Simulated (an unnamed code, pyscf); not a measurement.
H₂B–NH₂ + hydrogen chloride (HCl) → H₂B–Cl + ammonia (NH₃), a four-centre exchange on the singlet surface: B–N, Cl–H broken, B–Cl, H–N formed. PySCF, gas phase, ωB97X-D3(BJ)/def2-SVP geometries. Wave-function energies: unnamed code, frozen core, RHF or UHF references. In kcal/mol, from the separated reactants.

Cost: rough CPU time of the saddle's run relative to CCSD(T)/cc-pV(D+d)Z, from one job on a shared machine, with the HF step and its search for lower states.

```csv
level,barrier,reaction energy,cost
B3LYP-D3(BJ)/def2-TZVP,13.30,+12.73,–
M06-2X/def2-TZVP,13.13,+12.31,–
CCSD(T)/cc-pV(D+d)Z,17.36,+13.58,1
CCSDT(Q)/cc-pV(D+d)Z,?,?,200
CCSD(T)/cc-pV(T+d)Z,15.91,+12.61,9
CCSD(T)/cc-pV(Q+d)Z,?,+12.14,–
```

### Question
Some entries are withheld; supply them.

### Answer

- CCSDT(Q)/cc-pV(D+d)Z, barrier: 17.20
- CCSDT(Q)/cc-pV(D+d)Z, reaction energy: +13.56
- CCSD(T)/cc-pV(Q+d)Z, barrier: 15.45

In cc-pV(D+d)Z, going from CCSD(T) to CCSDT(Q) shifts the barrier by -0.16 and the reaction energy by -0.03 kcal/mol. With HF in the quadruple-zeta basis and the correlation energy extrapolated as X⁻³ from X = 3, 4, CCSD(T) gives 14.79 and +11.93; adding the double-zeta shift gives ΔE‡ = 14.63 and ΔE = +11.91 kcal/mol, without core correlation, relativity or geometry relaxation at these levels. On the product side the descent ends in an adduct with a B–N contact, 28.50 kcal/mol under the separated products and 30.57 kcal/mol under the saddle at ωB97X-D3(BJ)/def2-TZVP. What is counted as broken (B–N) persists as a longer contact in the product adduct; parting that adduct is a step of its own. At ωB97X-D3(BJ) the barrier from the zero used here is 13.49 kcal/mol. One saddle was located; it need not be the lowest between these sides.
